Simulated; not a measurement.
System: C₂H₆N, charge 0, doublet. C2H6N (SMILES [CH2]CN, doublet).
B3LYP-D3(BJ)/def2-TZVP minimum from the program:
```
C
H 1 1.0919
H 1 1.0919 2 107.00
N 1 1.4852 2 106.99 3 114.39
H 4 1.0153 1 109.60 2 -179.12
H 4 1.0153 5 106.18 1 118.30
C 1 1.4856 2 111.07 3 -121.37
H 7 1.0827 1 120.60 2 -37.28
H 7 1.0827 8 117.47 1 166.90
```
Charge 0, spin multiplicity 2.

Property: enthalpy of formation at 298 K (by atomisation, with harmonic B3LYP-D3(BJ) thermal terms and the atoms' measured values of the G2/97 table; no spin-orbit terms), in kcal/mol. Open shells are spin-unrestricted; no spin-orbit coupling. Cores are frozen in correlated methods. Rows without X2C or -DK are non-relativistic. CBS(X,Y): correlation extrapolated as X^-3, Hartree-Fock from the larger set. A bracket is a step between two methods taken in the basis named. Functionals run without relativity, which enters their misses. 'core' is core correlation in cc-pwCVTZ, 'X2C' scalar relativity in cc-pVTZ-DK, both at CCSD(T). Where a partner has so few electrons that a lower coupled-cluster level is exact, that level stands in.

```
level                                                                     program  enthalpy of formation at 298 K (kcal/mol)  difference against the last row
------------------------------------------------------------------------  -------  -----------------------------------------  -------------------------------
HF/cc-pVQZ                                                                unnamed                                      248.4                            211.3
PBE/def2-TZVPD                                                            unnamed                                       21.6                            -15.5
r2SCAN/def2-TZVPD                                                         unnamed                                       36.7                             -0.4
wB97X-V/def2-TZVPD                                                        unnamed                                       36.8                             -0.3
MP2/aug-cc-pVDZ                                                           unnamed                                       85.7                             48.6
MP2/cc-pVDZ                                                               unnamed                                       97.8                             60.7
CCSD/aug-cc-pVTZ                                                          unnamed                                       64.2                             27.1
CCSD(T)/aug-cc-pVTZ                                                       unnamed                                       54.5                             17.4
CCSD(T)/cc-pVQZ                                                           unnamed                                       47.4                             10.3
CCSD(T)/CBS(cc-pVTZ,cc-pVQZ)                                              unnamed                                       39.8                              2.7
CCSD(T)/CBS(cc-pVTZ,cc-pVQZ) + core + X2C                                 unnamed                                       37.7                              0.6
CCSDT(Q)/cc-pVDZ                                                          unnamed                                      100.3                             63.2
CCSD(T)/CBS(cc-pVTZ,cc-pVQZ) + [CCSDT(Q) - CCSD(T)]/cc-pVDZ + core + X2C  unnamed                                       37.1                              0.0
```
